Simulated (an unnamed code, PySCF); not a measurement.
Dimer: H2O (SMILES O) (first 3 atoms) with H2O (SMILES O); geometry from B3LYP-D3(BJ)/def2-TZVP, rigid monomers moved along the line of their centres of mass till O1···H5 is 2.22 Å.
(charge 0, multiplicity 1):
```xyz
6

O     -0.092     0.246     0.605
H      0.778     0.273     0.192
H     -0.551    -0.498     0.199
O      0.300    -0.420     3.695
H      0.140    -0.144     2.779
H     -0.095     0.265     4.241
```

Monomers are frozen at their geometry in the pair; levels with a basis set take the counterpoise correction.

Frozen-core correlation. CBS: X⁻³ extrapolation of the correlation energy, Hartree–Fock from the larger set.

Run with the unnamed code with Gaussian orbitals; PySCF for the dispersion terms.

PBE/def2-TZVPPD gives -18.5 kJ/mol for the interaction energy.

Problem. How do the other levels lie against it? Give each less PBE: PBE-D3(BJ)/def2-TZVPPD, r2SCAN/def2-TZVPPD, B3LYP/def2-TZVPPD, wB97M-V/def2-TZVPPD, MP2/CBS(aug-cc-pVTZ, aug-cc-pVQZ), MP2/CBS(aug-cc-pVTZ, aug-cc-pVQZ) + ΔCCSD(T)/aug-cc-pVTZ.

Solution. PBE-D3(BJ)/def2-TZVPPD -1.4; r2SCAN/def2-TZVPPD -0.4; B3LYP/def2-TZVPPD 1.5; wB97M-V/def2-TZVPPD -0.2; MP2/CBS(aug-cc-pVTZ, aug-cc-pVQZ) -0.2; MP2/CBS(aug-cc-pVTZ, aug-cc-pVQZ) + ΔCCSD(T)/aug-cc-pVTZ -0.4 kJ/mol. 1 of 6 lie above PBE; the widest gap is to B3LYP/def2-TZVPPD.
